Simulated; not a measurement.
Geometry optimisation, RKS B3LYP-D4/6-31G* in the program.

input.yaml

```yaml
crystal:
  periodic: [false, false, false]
  atoms:
    - { symbol: "N", position_ang: [-1.2086, -0.0703, 0.3605] }
    - { symbol: C, position_ang: [0.0958, -0.4232, -0.0282] }
    - { symbol: S, position_ang: [1.0789, -0.5195, 1.4474] }
    - { symbol: C, position_ang: [0.7866, 0.604, -0.9912] }
    - { symbol: O, position_ang: [0.0822, 1.493, -1.5466] }
    - { symbol: H, position_ang: [-1.186, 0.8851, 0.8362] }
    - { symbol: H, position_ang: [-1.7297, 0.2155, -0.5086] }
    - { symbol: H, position_ang: [0.1206, -1.3773, -0.531] }
    - { symbol: H, position_ang: [0.2644, -1.2918, 2.1759] }
    - { symbol: H, position_ang: [1.7789, 0.4334, -1.2114] }
basis:
  gaussian: { orbitals: "6-31G*" }
hamiltonian:
  xc: b3lyp
  dispersion: d4
relax:
  f_tol: 0.015
  max_steps: 40
```

Run as:

```bash
$ dft run input.yaml --threads 1 --pin off --max-ram 2048MiB --backend cpu --events-out ev --progress --plain --runs-dir out
```

Question: Where does it end, and by what steps?

Answer: The forces met the threshold. The force dipped under the threshold on the way, but the program's further checks kept it going. After 15 steps the energy has fallen by 0.495 eV; H7 moved furthest, 0.27 Å.

```
step  energy less start (eV)  largest force component (eV/Å)  accepted
   0                  0.0000                           5.416       yes
   1                 -0.3316                           2.211       yes
   2                 -0.3940                           1.747       yes
   3                 -0.2138                           2.211        no
   4                 -0.4865                           0.154       yes
   5                 -0.4918                           0.092       yes
   6                 -0.4928                           0.049       yes
   7                 -0.4931                           0.069       yes
   8                 -0.4939                           0.078       yes
   9                 -0.4941                           0.130       yes
  10                 -0.4948                           0.040       yes
  11                 -0.4950                           0.026       yes
  12                 -0.4948                           0.091        no
  13                 -0.4951                           0.014       yes
  14                 -0.4952                           0.021       yes
  15                 -0.4952                           0.010       yes
```

```xyz
10
Properties=species:S:1:pos:R:3
N -1.280 0.007 0.351
C 0.068 -0.356 -0.012
S 1.167 -0.467 1.483
C 0.774 0.603 -0.971
O 0.251 1.613 -1.381
H -1.286 0.976 0.669
H -1.865 -0.018 -0.485
H 0.062 -1.347 -0.485
H 0.389 -1.372 2.111
H 1.802 0.311 -1.276
```

Whether the end is a true minimum wasn't checked by a vibrational analysis.

Time of the run: 81 s on 1 thread of Arm Neoverse V1, with other jobs on the host, peak memory 0.18 GiB.
